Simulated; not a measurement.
NGeO⁺, quintet in cc-pVDZ: errors against UCCSDT(Q)

Geometry: that of the NGeO, quartet, kept fixed.

```csv
atom,x (Å),y (Å),z (Å)
N,0.0000,-0.6559,1.7010
Ge,0.0000,0.3190,-0.0622
O,0.0000,-0.8742,-1.2065
```

Basis cc-pVDZ. Correlated methods freeze the noble-gas cores and the filled d shells of p-block atoms, which leaves 14 electrons in 39 orbitals. Prefix R: restricted or restricted open-shell reference; prefix U: unrestricted. Active spaces: valence = (12e, 11o, short of the full valence) chosen from the atoms' valence shells. No spin–orbit coupling is included, and no scalar relativity.

Full CI isn't at hand for all of this; UCCSDT(Q) serves as the reference, and is uncertain by about the last step of the cluster series. The frozen core follows each run's orbitals, which can shift R against U totals by a few meV for light atoms and by up to 0.1 eV past Ca.

The UHF ⟨S²⟩ is 6.079. The T1 diagnostic (RCCSD) is 0.0967, the largest doubles amplitude (RCCSD) is 0.067 and the T1 diagnostic (UCCSD) is 0.0458.

```tsv
level	E − E(RHF) (eV)
UHF	-0.3681
UMP2	-7.7823
UCCSD	-8.9031
UCCSD(T)	-9.1293
```

(1) Estimate how far UCCSDT(Q) in cc-pVDZ lies from UCCSD(T). The table doesn't fix it; the size of (T) and the diagnostics are the guide.

(1) UCCSDT(Q) in cc-pVDZ lies 8.1 kJ/mol below UCCSD(T), which is 37 % of the (T) step (-21.8 kJ/mol). T1 is raised, and the rest is a large part of (T). The miss exceeds 1 kcal/mol.

The other levels:

```
 level  E − E(UCCSDT(Q)) (kJ/mol)  share of correlation (%)  wall time
UCCSDT                        2.8                     99.68          –
```

The correlation energy at UCCSDT(Q), counted from RHF, is -9.213 eV. That run took 92 s on 1 thread of Arm Neoverse V1, shared host.

Run but not shown, since their state or frozen core can't be matched to the reference's or they repeat it: RHF, RMP2, RCCSD, RCCSD(T), BCCD(T), RCCSDT, RCCSDT(Q), CASSCF (valence space), NEVPT2 (valence space), MRCISD (valence space), MRCISD+Q (valence space).

Times hold each run's SCF and search for its determinant on a shared host, so for small cases they say little of a method's own cost; they ran on 1 thread of Arm Neoverse V1.

Natural occupations of CASSCF (valence space) about the gap: 1.965 1.947 1.004 1.000 1.000 0.997 0.052 0.036 0.028; effectively unpaired electrons, Σ n²(2−n)², 4.04.
